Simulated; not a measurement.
Input file:

```yaml
crystal:
  periodic: [false, false, false]
  atoms:
    - {symbol: Al, position_ang: [0.000000, 0.000000, 0.000000]}
    - {symbol: Al, position_ang: [0.000000, 0.000000, 6.718000]}
basis:
  gaussian: {orbitals: cc-pVTZ}
magnetization: {spin_polarized: false, initial_magnetization: 2}
correlation: {method: ccsd_t, electrons: outside_noble_gas}
```

```sh
$ dft run in.yaml --threads 1 --pin off --events-out ev --progress --plain --max-ram 4096MiB --backend cpu
```

**Question.** Roughly how long does this take on 1 thread of AMD EPYC 7R13, shared host, and how much host memory?

**Answer.** 18 s wall and 0.22 GiB.

```
434 factors; integrals over basis functions are off by at most 3.1e-4 eV
mean field evaluation 1: about -13161.6341 eV, gradient 1.6e0 eV
mean field evaluation 2: about -13161.6355 eV, gradient 1.6e0 eV
mean field evaluation 4: about -13161.7022 eV, gradient 2.4e-1 eV
mean field evaluation 8: about -13161.7034 eV, gradient 7.2e-2 eV
mean field evaluation 16: about -13161.7035 eV, gradient 9.3e-4 eV
mean field evaluation 32: about -13163.5255 eV, gradient 5.1e-6 eV
mean field evaluation 64: about -13161.7033 eV, gradient 4.1e-2 eV
mean field evaluation 96: about -13163.4977 eV, gradient 2.0e-6 eV
mean field evaluation 128: about -13162.9276 eV, gradient 5.1e0 eV
mean field evaluation 160: about -13163.5234 eV, gradient 1.2e-1 eV
...
mean field evaluation 1344: about -13163.6723 eV, gradient 1.8e0 eV
mean field evaluation 1376: about -13163.7381 eV, gradient 1.4e-2 eV
mean field evaluation 1408: about -13163.7039 eV, gradient 7.5e-1 eV
mean field evaluation 1440: about -13163.7273 eV, gradient 2.3e-2 eV
mean field evaluation 1472: about -13163.7226 eV, gradient 6.9e-2 eV
mean field evaluation 1504: about -13163.7230 eV, gradient 2.7e-2 eV
mean field evaluation 1536: about -13161.7570 eV, gradient 1.6e-1 eV
mean field evaluation 1568: about -13163.7108 eV, gradient 1.3e-4 eV
mean field evaluation 1600: about -13163.7208 eV, gradient 4.7e-2 eV
determinant -13163.52553346 eV, -483.7506407967 hartree, with singles and doubles -13166.60533308 eV, -483.8638213450 hartree
determinant -13163.52310928 eV, -483.7505517097 hartree, with singles and doubles -13166.60338909 eV, -483.8637499047 hartree
determinant -13163.51358354 eV, -483.7502016452 hartree, with singles and doubles -13166.59447352 eV, -483.8634222636 hartree
determinant -13163.50950349 eV, -483.7500517061 hartree, with singles and doubles -13166.59105650 eV, -483.8632966905 hartree
determinant -13163.49769875 eV, -483.7496178897 hartree, with singles and doubles -13166.58316407 eV, -483.8630066489 hartree
determinant -13161.70352289 eV, -483.6836831432 hartree, with singles and doubles -13166.02685143 eV, -483.8425625366 hartree
determinant -13161.63930642 eV, -483.6813232315 hartree, with singles and doubles -13165.55835305 eV, -483.8253455386 hartree
determinant -13161.46075397 eV, -483.6747615499 hartree, with singles and doubles -13165.53849840 eV, -483.8246158938 hartree
determinant -13161.40435369 eV, -483.6726888779 hartree, with singles and doubles -13165.49952400 eV, -483.8231836110 hartree
determinant -13161.35236053 eV, -483.6707781645 hartree, with singles and doubles -13165.48084757 eV, -483.8224972648 hartree
determinant -13161.31716336 eV, -483.6694846925 hartree, with singles and doubles -13165.44184870 eV, -483.8210640829 hartree
determinant -13161.27148692 eV, -483.6678061141 hartree, with singles and doubles -13165.41953204 eV, -483.8202439605 hartree
determinant -13163.52553346 eV, -483.7506407967 hartree, with singles and doubles -13166.50471336 eV, -483.8601236387 hartree
determinant -13163.52310928 eV, -483.7505517097 hartree, with singles and doubles -13166.50277661 eV, -483.8600524644 hartree
determinant -13163.51358354 eV, -483.7502016452 hartree, with singles and doubles -13166.49383142 eV, -483.8597237347 hartree
determinant -13163.50950349 eV, -483.7500517061 hartree, with singles and doubles -13166.49043717 eV, -483.8595989981 hartree
determinant -13163.49769875 eV, -483.7496178897 hartree, with singles and doubles -13166.48251272 eV, -483.8593077801 hartree
10 core orbitals not correlated: weight in the atoms' cores, before any rotation towards them, 1.000 or more for the frozen orbitals, at most 0.000 for the correlated occupied ones
reference -13163.52553346 eV, -483.7506407967 hartree; 4, 2 occupied and 54, 56 virtual orbitals, 434 factors
second order -2.06535877 eV of doubles, -0.11358017 eV of singles
cycle   1  -2.97918055 eV  change   -6.5e-7 eV  update   2.0e-6
perturbative correction -0.07294968 eV, -0.0026808514 hartree
Total energy: -13166.57766370 eV, -483.8628045141 hartree
```
